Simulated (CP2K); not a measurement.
# C4H2N (SMILES N#CC1=C[CH]1): a first try and a second

Aim: energy and gradient of C4H2N at PM6-FM.

Program for the calculation: CP2K 2026.2.

5 further runs of the same task are left out: 1 that didn't finish, 4 set aside as unsound or not needed.

### Step 1. The molecule

C4H2N has 7 atoms, charge 0, and is taken as a doublet. SMILES: `N#CC1=C[CH]1`. The shape is that of a GFN2-xTB optimisation.

Bond lengths: N1–C2 1.168 Å, C2–C3 1.332 Å, C3–C4 1.455 Å, C3–C5 1.455 Å, C4–C5 1.323 Å, C4–H6 1.062 Å, C5–H7 1.062 Å. Angles: N1–C2–C3 179.9°, C2–C3–C4 152.9°, C2–C3–C5 153.0°, C4–C3–C5 54.1°, C3–C4–C5 63.0°, C3–C5–C4 63.0°, C3–C4–H6 146.4°, C5–C4–H6 150.7°, C3–C5–H7 146.4°, C4–C5–H7 150.7°.

### Step 2. Try one

molecule.xyz reads:

```xyz
7

N      0.781940    -2.576580     0.909060
C      0.464870    -1.515630     0.537170
C      0.104450    -0.305870     0.112410
C     -0.524940     0.994700     0.288080
C     -0.003380     0.734350    -0.899730
H     -1.036870     1.647030     0.952190
H      0.213930     1.022000    -1.899180
```

calc.inp reads:

```
&GLOBAL
  PROJECT calc
  RUN_TYPE ENERGY_FORCE
  PRINT_LEVEL MEDIUM
&END GLOBAL

&FORCE_EVAL
  METHOD QS
  &DFT
    CHARGE 0
    MULTIPLICITY 2
    UNRESTRICTED_KOHN_SHAM T
    &QS
      METHOD PM6-FM
      EPS_DEFAULT 1.0E-10
      &SE
        &COULOMB
          CUTOFF [angstrom] 50
          RC_RANGE [angstrom] 0
        &END COULOMB
        &EXCHANGE
          CUTOFF [angstrom] 50
          RC_RANGE [angstrom] 0
        &END EXCHANGE
      &END SE
    &END QS
    &POISSON
      PERIODIC NONE
      POISSON_SOLVER ANALYTIC
    &END POISSON
    &SCF
      SCF_GUESS ATOMIC
      EPS_SCF 1.0E-07
      MAX_SCF 80
      &DIAGONALIZATION
        ALGORITHM STANDARD
      &END DIAGONALIZATION
      &MIXING
        METHOD DIRECT_P_MIXING
        ALPHA 0.4
      &END MIXING
    &PRINT
      &MOMENTS
        PERIODIC F
        REFERENCE COM
        MAX_MOMENT 1
      &END MOMENTS
      &MO ON
        ENERGIES T
        OCCUPATION_NUMBERS T
        NDIGITS 6
        &EACH
          QS_SCF 0
        &END EACH
        ADD_LAST NUMERIC
      &END MO
      &HIRSHFELD OFF
      &END HIRSHFELD
    &END PRINT
  &END DFT
  &SUBSYS
    &CELL
      ABC [angstrom] 9.8 12.2 10.9
      PERIODIC NONE
    &END CELL
    &TOPOLOGY
      COORD_FILE_NAME molecule.xyz
      COORD_FILE_FORMAT XYZ
      &CENTER_COORDINATES
      &END CENTER_COORDINATES
    &END TOPOLOGY
  &END SUBSYS
  &PRINT
    &FORCES ON
    &END FORCES
  &END PRINT
&END FORCE_EVAL
```

Launch:

```bash
$ OMP_NUM_THREADS=1 cp2k.psmp -i calc.inp -o calc.out
```

Log:

```text
Possible matches for unknown subsection

 MOMENTS

   subsection MOMENTS in section %__ROOT__%FORCE_EVAL%DFT%ENERGY_CORRECTION%PRINT score:  110
   subsection MOMENTS in section %__ROOT__%FORCE_EVAL%DFT%REAL_TIME_PROPAGATION%PRINT score:  110
   subsection MOMENTS in section %__ROOT__%FORCE_EVAL%DFT%PRINT score:  110
   subsection MOMENTS_FT in section %__ROOT__%FORCE_EVAL%DFT%REAL_TIME_PROPAGATION%PRINT score:  107
   enum SILENT in section %__ROOT__%GLOBAL%PRINT for keyword _SECTION_PARAMETERS_ score:  106

 *******************************************************************************
 *   ___                                                                       *
 *  /   \                                                                      *
 * [ABORT]                                                                     *
 *  \___/               unknown subsection MOMENTS of section PRINT            *
 *    |                                                                        *
 *  O/|                                                                        *
 * /| |                                                                        *
 * / \                                               input/input_parsing.F:192 *
 *******************************************************************************

 ===== Routine Calling Stack =====

            6 section_vals_parse
            5 section_vals_parse
            4 section_vals_parse
            3 section_vals_parse
            2 section_vals_parse
            1 read_input
```

It took 1.1 s on 1 thread of Intel Xeon 6975P-C (Granite Rapids), shared host; peak memory 0.16 GiB.

### Step 3. What went wrong

The program refused the input.

The telling line is `\___/               unknown subsection MOMENTS of section PRINT`. Cause: a section of the input isn't closed.

### Step 4. Try two

molecule.xyz is that of step 2.

qs.inp reads:

```
&GLOBAL
  PROJECT_NAME qs
  RUN_TYPE ENERGY_FORCE
  PRINT_LEVEL MEDIUM
&END GLOBAL

&FORCE_EVAL
  METHOD QS
  &DFT
    CHARGE 0
    MULTIPLICITY 2
    SPIN_POLARIZED T
    &QS
      METHOD PM6-FM
      EPS_DEFAULT 1.0E-10
      &SE
        &COULOMB
          CUTOFF [angstrom] 50
          RC_RANGE [angstrom] 0
        &END COULOMB
        &EXCHANGE
          CUTOFF [angstrom] 50
          RC_RANGE [angstrom] 0
        &END EXCHANGE
      &END SE
    &END QS
    &POISSON
      PERIODIC NONE
      POISSON_SOLVER ANALYTIC
    &END POISSON
    &SCF
      SCF_GUESS ATOMIC
      EPS_SCF 1.0E-07
      MAX_SCF 80
      &DIAGONALIZATION
        ALGORITHM STANDARD
      &END DIAGONALIZATION
      &MIXING
        METHOD DIRECT_P_MIXING
        ALPHA 0.4
      &END MIXING
    &END SCF
    &PRINT
      &MOMENTS
        PERIODIC F
        REFERENCE COM
        MAX_MOMENT 1
      &END MOMENTS
      &MO ON
        ENERGIES T
        OCCUPATION_NUMBERS T
        NDIGITS 6
        &EACH
          QS_SCF 0
        &END EACH
        ADD_LAST NUMERIC
      &END MO
      &HIRSHFELD OFF
      &END HIRSHFELD
    &END PRINT
  &END DFT
  &SUBSYS
    ! box in angstrom
    &CELL
      ABC [angstrom] 9.8 12.2 10.9
      PERIODIC NONE
    &END CELL
    &TOPOLOGY
      COORD_FILE_NAME molecule.xyz
      COORD_FILE_FORMAT XYZ
      &CENTER_COORDINATES
      &END CENTER_COORDINATES
    &END TOPOLOGY
  &END SUBSYS
  ! extra output
  &PRINT
    &FORCES ON
    &END FORCES
  &END PRINT
&END FORCE_EVAL
```

Launch:

```bash
$ OMP_NUM_THREADS=1 cp2k.psmp qs.inp > qs.out
```

Log:

```text
CP2K| version string:                                       CP2K version 2026.2
[...]
 GLOBAL| Method name                                                        CP2K
[...]
 GLOBAL| Run type                                                   ENERGY_FORCE
[...]
                             - Atoms:                                          7
[...]
                             - Spherical basis functions:                     22
[...]
 Number of electrons:                                                         12
[...]
     1 P_Mix/Diag. 0.40E+00    0.0     0.40686892       -18.7612029708 -1.88E+01
[...]
    42 DIIS/Diag.  0.89E-07    0.0     0.00000010       -25.3082029033 -9.24E-14
  *** SCF run converged in    42 steps ***
  Core-core repulsion energy [eV]:                           1398.09875106230811
  Core Hamiltonian energy [eV]:                             -1105.74202417142624
  Two-electron integral energy [eV]:                        -1962.05590162594581
  Electronic energy [eV]:                                   -2086.76997498439914
  Total energy [eV]:                                         -688.67122392209103
  Atomic reference energy [eV]:                               696.23658539631163
  Heat of formation [kcal/mol]:                               174.46139396441285
[...]
 SE_DIPOLE| Moment [Debye]          1.44243407      -4.68330818       1.66163402
 SE_DIPOLE| Derivative [a.u.]       0.00000000       0.00000000       0.00000000
 ENERGY| Total FORCE_EVAL ( QS ) energy [hartree]            -25.308202903328805
 FORCES| Atomic forces [hartree/bohr]
 FORCES|   Atom     x               y               z               |f|
 FORCES|      1  3.14442395E-04 -9.83528222E-04  4.08740124E-04   1.11052702E-03
 FORCES|      2  1.13626939E-02 -3.73715993E-02  1.30653354E-02   4.11879866E-02
 FORCES|      3 -1.75829396E-02  5.62355210E-02 -1.99611469E-02   6.22096534E-02
 FORCES|      4  1.75745913E-03 -8.38103345E-03  6.19940890E-03   1.05718047E-02
 FORCES|      5  4.23783394E-03 -9.69936854E-03  3.42761134E-04   1.05903008E-02
 FORCES|      6 -2.78511873E-03  1.46521519E-03  6.16094100E-03   6.91815986E-03
 FORCES|      7  2.69562897E-03 -1.26520663E-03 -6.21603965E-03   6.89248230E-03
 FORCES| Sum     8.32667268E-17  2.49800181E-16  5.41233725E-16
 FORCES| Total atomic force                                       6.01886553E-16
[...]
```

Run time: 1 s. Hardware: 1 thread of Intel Xeon 6975P-C (Granite Rapids), shared host; peak memory 0.19 GiB.

### Step 5. Results

Level: PM6-FM.

| quantity | value |
| --- | --- |
| total energy | -25.30820 Eh |
| dipole moment | 5.17 D |
| HOMO energy (highest over α and β) | -9.11 eV |
| heat of formation at this unrelaxed shape | 174.5 kcal/mol |
| largest force on an atom | 3.199 eV/Å |

What this shows: The largest force is 3.20 eV/Å: the shape isn't a stationary point for this species at this level.
